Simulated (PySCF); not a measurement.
# Static response to an electric field

Compound: 1,2,3-pentatriene, C5H6.
Numbering: `[CH2:1]=[C:2]=[C:3]=[CH:4][CH3:5]` (hydrogens: H6, H7 on C1; H8 on C4; H9, H10, H11 on C5)

Structure used (GFN2-xTB), in Å, numbered top down from 1:
```
atom  x, y, z in Å
C1     2.809    0.110    0.024
C2     1.511    0.264   -0.007
C3     0.264    0.432   -0.038
C4    -1.039    0.580   -0.068
C5    -2.011   -0.551    0.021
H6     3.479    0.952   -0.042
H7     3.257   -0.867    0.118
H8    -1.465    1.572   -0.164
H9    -1.495   -1.503    0.121
H10   -2.668   -0.410    0.880
H11   -2.637   -0.576   -0.872
```

Level: PBE0/def2-SVPD (PySCF), static field, nuclei fixed, core orbitals frozen in the response. The polarisability tensor in these axes (au):

```
x   128.15  -2.41   1.35
y    -2.41  47.42  -0.60
z     1.35  -0.60  41.10
```

Diagonalise the tensor; give its mean and Δα, where Δα² is half the sum of the squared differences of the eigenvalues.

Principal values 41.02, 47.40 and 128.24 au; mean 72.22 au = 10.70 Å³ = 11.91 × 10⁻⁴⁰ C²·m²/J; Δα = 84.21 au (117 % of the mean).

What is the dipole moment, and where does it point?

(-0.74, -0.16, 0.01) D, 0.76 D in size, pointing from the negative to the positive side. Measured along this direction, the outermost atoms are H6 at the negative end and H10 and H11 at the positive end.

What are the principal values of the traceless quadrupole moment, Θ = ½Σq(3rr − r²1), about the centre of nuclear charge?

-5.45, -1.14, 6.59 D·Å. The values depend on the origin, since the dipole doesn't vanish. The electronic extent ⟨r²⟩ about the same centre is 583 bohr², a root-mean-square distance of 2.13 Å for the 36 electrons.

Rayleigh depolarisation ratio (linearly polarised light, static tensor)?

ρ = 3Δα²/(45ᾱ² + 4Δα²) = 21274.9/(234710 + 28366.6) = 0.0809.

Refractivity n − 1 of an ideal gas of it at 400 K and 1 atm, from the electronic α?

N = p/kT = 1.8347 × 10¹⁹ cm⁻³, so n − 1 = 2π × N × 10.70 × 10⁻²⁴ cm³ = 1234 × 10⁻⁶ at long wavelengths.

Sum over states: ᾱ = Σ f/ω², ω in Eh. What share falls to these 6 lowest TDDFT singlets (eV, f)? 4.23, 0.0000; 5.33, 0.4839; 5.70, 0.0001; 6.50, 0.0029; 7.03, 0.1421; 7.13, 0.0152.

They add up to 15.02 au, 20.8 % of the 72.22 au; the largest single term is 12.62 au, from the state at 5.33 eV. Terms in order: 0.00, 12.62, 0.00, 0.05, 2.13, 0.22 au. Higher excitations give the rest. The strengths listed sum to 0.644.

Find the Langevin capture rate constant for H3O+ (19.018 u) meeting this molecule (66.047 u), k = 2.342 × 10⁻⁹ cm³/s × √(α in Å³ / reduced mass in u).

The reduced mass is 14.77 u, so k = 1.99 × 10⁻⁹ cm³/s. The formula leaves out the permanent dipole, which adds to the capture rate.

Isolated species at its GFN2-xTB geometry, gas phase.

Timing: the TDDFT PBE0/def2-SVPD run behind this (11 atoms in its input) needed 21 s on one thread (processor not recorded).
